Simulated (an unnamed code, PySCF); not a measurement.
The pair A = H2O (SMILES O) (first 3 atoms), B = C2H4 (SMILES C=C); geometry from B3LYP-D3(BJ)/def2-TZVP.
(charge 0, multiplicity 1):
```xyz
9

O      0.137     0.073    -0.507
H     -0.677     0.522    -0.758
H      0.116     0.040     0.459
C     -0.315    -0.584     2.815
C      0.313     0.583     2.865
H     -1.394    -0.653     2.876
H      0.225    -1.518     2.714
H      1.393     0.652     2.807
H     -0.227     1.516     2.970
```

Correlated levels freeze the cores. CBS: X⁻³ extrapolation of the correlation energy, Hartree–Fock from the larger set. MP2 and its Hartree–Fock in aug-cc-pVTZ are density fitted.

Codes used: unnamed code (Gaussian basis) for Hartree–Fock, density functionals and correlated methods; PySCF for the dispersion terms. Each number belongs to the level named beside it.

The monomers are drawn apart, rigid, along the line of their centres of mass. Counterpoise-corrected interaction energies (kcal/mol):

| level | R = 4.299 Å | R = 5.289 Å |
|---|---|---|
| PBE/def2-TZVPPD | -1.1391 | -0.4077 |
| PBE-D3(BJ)/def2-TZVPPD | -1.4411 | -0.5038 |
| wB97M-V/def2-TZVPPD | -1.2374 | -0.4716 |
| MP2/CBS(aug-cc-pVDZ, aug-cc-pVTZ) + ΔCCSD(T)/aug-cc-pVDZ | -1.2084 | -0.4538 |

### Question
R is the distance of the centres of mass. Find the local exponent m of E ∝ R⁻ᵐ between the two points.

### Answer

m = ln(E₁/E₂)/ln(R₂/R₁): PBE/def2-TZVPPD 5.0; PBE-D3(BJ)/def2-TZVPPD 5.1; wB97M-V/def2-TZVPPD 4.7; MP2/CBS(aug-cc-pVDZ, aug-cc-pVTZ) + ΔCCSD(T)/aug-cc-pVDZ 4.7. For scale, two fixed dipoles give m = 3, dipole and quadrupole 4, quadrupoles 5, and dispersion or dipole-induced dipole 6 at long range; at these distances several terms mix, and what is left of overlap and damping shifts m, so it need not match one of them.

The unnamed code is a quantum-chemistry and plane-wave program.
